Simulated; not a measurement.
Antifluorite Na₂Se was calculated with G0W0@PBEsol (plane waves, hard PAW, contour deformation).

The cell has the measured lattice parameters. Conventional cell: a = 6.8090 Å, b = 6.8090 Å, c = 6.8090 Å, α = 90.00°, β = 90.00°, γ = 90.00°.

One run with a 6×6×6 mesh, response cutoff 100 eV and 329 empty bands, not extrapolated in mesh or basis; no spin–orbit coupling.

Highest filled and lowest empty level by k point (fractions of the reciprocal vectors of the cell (0.000 3.405 3.405) (3.405 0.000 3.405) (3.405 3.405 0.000) Å; eV from the valence maximum of each method):

```tsv
k	PBEsol filled	PBEsol empty	QP filled	QP empty
0 0 0	0.00	1.96	0.00	3.45
0 0 0.333	-0.12	3.78	-0.14	5.38
0 0 -0.5	-0.16	4.08	-0.18	5.73
0 0.167 0.167	-0.15	3.02	-0.16	4.53
0 0.167 0.333	-0.25	3.89	-0.28	5.44
0 0.167 -0.5	-0.26	4.52	-0.29	6.13
0 0.333 0.333	-0.41	3.71	[?]	[?]
0.167 -0.5 -0.333	-0.63	4.07	[?]	[?]
```

Question: Estimate the withheld levels to about 0.1 eV.

Answer: 
- 0 0.333 0.333, QP filled: -0.44
- 0 0.333 0.333, QP empty: 5.19
- 0.167 -0.5 -0.333, QP filled: -0.67
- 0.167 -0.5 -0.333, QP empty: 5.52

Note: cell and atoms aren't relaxed at this level.
